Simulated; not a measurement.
Breaking the O1–H2 bond in H2O (SMILES O) (multiplicity 1 held, fragments rigid). Energies count from the point at 0.963 Å.
Geometry at that point (charge 0, multiplicity 1):
| atom | x (Å) | y (Å) | z (Å) |
|---|---|---|---|
| O | -0.0006 | 0.1169 | 0.0000 |
| H | -0.7628 | -0.4711 | 0.0000 |
| H | 0.7672 | -0.4639 | 0.0000 |

Signs of static correlation in cc-pVTZ, with CASSCF(2,2), from runs.

| R (Å) | T1 of restricted CCSD | ⟨S²⟩ of UHF | largest double amplitude of restricted CCSD | weight of the CASSCF reference in MRCISD | CASSCF natural occupations |
|---|---|---|---|---|---|
| 0.770 | 0.006 | 0.000 | 0.042 | 0.951 | 1.99 0.01 |
| 0.866 | 0.006 | 0.000 | 0.045 | 0.950 | 1.99 0.01 |
| 0.963 | 0.007 | 0.000 | 0.048 | 0.949 | 1.98 0.02 |
| 1.059 | 0.007 | 0.000 | 0.046 | 0.948 | 1.97 0.03 |
| 1.155 | 0.008 | 0.000 | 0.040 | 0.948 | 1.96 0.04 |
| 1.300 | 0.010 | 0.000 | 0.066 | 0.947 | 1.92 0.08 |
| 1.444 | 0.013 | 0.328 | 0.119 | 0.947 | 1.88 0.12 |
| 1.685 | 0.019 | ___ | 0.226 | 0.949 | 1.76 0.24 |
| 1.925 | 0.026 | 0.891 | 0.341 | 0.950 | 1.60 0.40 |
| 2.214 | 0.034 | 0.962 | 0.477 | 0.952 | 1.41 0.59 |
| 2.599 | 0.043 | 0.994 | ___ | 0.953 | 1.23 0.77 |
| 3.081 | 0.050 | 1.003 | 0.756 | 0.953 | 1.11 0.89 |

### Question
Fill in the missing entries.

### Answer

- 1.685, ⟨S²⟩ of UHF: 0.737
- 2.599, largest double amplitude of restricted CCSD: 0.631

Doubts at one or more of the structures used: a restricted determinant that unrestricted orbitals would lower (R-CCSD(T)/cc-pVTZ); other coupled-cluster roots lie near (R-CCSD(T)/cc-pVTZ); a spin-contaminated determinant (U-CCSD(T)/cc-pVTZ); T1 above 0.05 (U-CCSD(T)/cc-pVTZ).
